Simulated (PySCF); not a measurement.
C₂H₃N₃.
Z-matrix (Å and degrees, GFN2-xTB geometry), rows numbered from 1:
```
C 
C   1  1.3747
N   2  1.3527  1  103.75
N   3  1.3294  2  110.22  1     0.06
N   4  1.2739  3  108.55  2    -0.05
H   1  1.0695  2  130.19  3   179.93
H   2  1.0689  1  132.96  3   180.00
H   3  1.0082  2  128.57  1  -179.99
```

Vertical excitations from PySCF (density fitting, frozen core in the response, grid level 2 and gas phase unless stated; continuum runs use non-equilibrium linear response for the excitations) on a GFN2-xTB geometry. Reference run:

```json
{"settings": "wB97X-D/def2-SVPD, full TDDFT, 8 singlets", "S1, eV (f)": "5.80 (0.007)", "S2, eV (f)": "6.91 (0.116)", "S3, eV (f)": "7.26 (0.003)", "S4, eV (f)": "7.60 (0.019)", "S5, eV (f)": "7.62 (0.001)", "S6, eV (f)": "7.65 (0.014)", "T1, eV (Tamm–Dancoff)": "4.81", "mean α (au)": "41.5"}
```

**Question.** What do these settings give: (1) PW91/def2-TZVPP, TDA, 1 singlet; (2) KT3/pcSseg-2, grid level 1, damping 0.2 at the start, DIIS from the seventh cycle, full TDDFT, 6 singlets?

**Answer.** 
```csv
settings,"S1, eV (f)","S2, eV (f)","S3, eV (f)","S4, eV (f)","S5, eV (f)","S6, eV (f)","T1, eV (Tamm–Dancoff)",mean α (au)
"PW91/def2-TZVPP, TDA, 1 singlet",5.29 (0.004),–,–,–,–,–,4.58,41.3
"KT3/pcSseg-2, grid level 1, damping 0.2 at the start, DIIS from the seventh cycle, full TDDFT, 6 singlets",5.56 (0.004),5.86 (0.023),6.02 (0.001),6.58 (0.068),6.84 (0.006),6.84 (0.016),4.69,41.7
```

(1) S1 moves by -0.51 eV; functional, basis and response scheme change together, so the shift can't be laid on one. (2) S1 moves by -0.24 eV; functional and basis change together, so the shift can't be laid on one. States are counted by energy in each run and needn't keep their character from row to row.

KT3 was designed for NMR shieldings or shifts; total energies of different functionals aren't comparable.

**Question.** Give the leading configurations of S1 (H = HOMO, L = LUMO) and the HOMO–LUMO gap of each run.

**Answer.** 
```
                                                                                                 settings  S1 configurations (weight)  S1 (eV)  orbital gap (eV)  S1 − gap (eV)
                                                                wB97X-D/def2-SVPD, full TDDFT, 8 singlets                    H→L 0.95     5.80             11.28          -5.48
                                                                          PW91/def2-TZVPP, TDA, 1 singlet                    H→L 0.93     5.29              4.95          +0.34
KT3/pcSseg-2, grid level 1, damping 0.2 at the start, DIIS from the seventh cycle, full TDDFT, 6 singlets                    H→L 0.96     5.56              5.31          +0.25
```


The pairwise dispersion term of wB97X-D wasn't added to the energies; at a given geometry it leaves orbitals and properties as they are.

Run times: 3 timed runs behind this (inputs of 8 atoms) took 9.4 to 26 s of wall time each, on one thread of Arm Neoverse V1 or Arm Neoverse V2. Of these: TDDFT wB97X-D/def2-SVPD, 9.4 s; TDDFT KT3/pcSseg-2, 26 s. Each time covers all that its run computed. The hosts were shared, so the times are rough.
